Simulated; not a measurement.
# Surface energy of the (111) face of fcc Rh at several levels of theory

No measured value is used here.

| level (code) | value (J/m²) |
|---|---|
| PBE | 2.05 |
| PBEsol | 2.44 |
| r²SCAN | 2.26 |

Computed faces are unreconstructed. Each level is taken at its own relaxed cell. The program's density-functional and Hartree–Fock values are scalar-relativistic unless marked +SOC, with PAW data made under PBE.

The program is a code for electronic structure.
